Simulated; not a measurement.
## Energy of Re (space group No. 141) less that of hcp Re, by level of theory

Re (space group No. 141) is a hypothetical crystal with the β-Sn structure, two atoms per primitive cell. No measured value is used here.

Question: Put these levels in order of the energy of Re (space group No. 141) less that of hcp Re that they give for Re, smallest first: PBE, PBE-D3(BJ), PBEsol, r²SCAN.

Answer: PBE (1017 meV/atom), r²SCAN (1063 meV/atom), PBEsol (1075 meV/atom), PBE-D3(BJ) (1082 meV/atom)

Density-functional levels without +SOC have no spin–orbit coupling. Each level is taken at its own relaxed cell. The program's density-functional and Hartree–Fock values are scalar-relativistic unless marked +SOC, with PAW data made under PBE.
